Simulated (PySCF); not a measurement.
A run for PySCF: R-B3LYP/6-31G* on C2, 2S+1 = 1, a spin state set in the input, which need not be the lowest, a point of a bond scan (R = 1.251 Å).

```python
from pyscf import gto, scf, dft, mp
from pyscf.data.elements import chemcore

mol = gto.M(
    atom='''
    C     0.00000000    0.00000000    0.00000000
    C     0.00000000    0.00000000    1.25117000
    ''',
    basis='6-31g*',
    cart=True,
    charge=0, spin=0, verbose=3, max_memory=1800)
mf = dft.RKS(mol, xc='b3lyp')
mf.conv_tol = 1e-8
mf.max_cycle = 100
mf.kernel()
if not mf.converged:
    mf = mf.newton().run(mf.mo_coeff, mf.mo_occ)
```

Task: What total energy does the run end on?

Result: -75.8824 hartree.
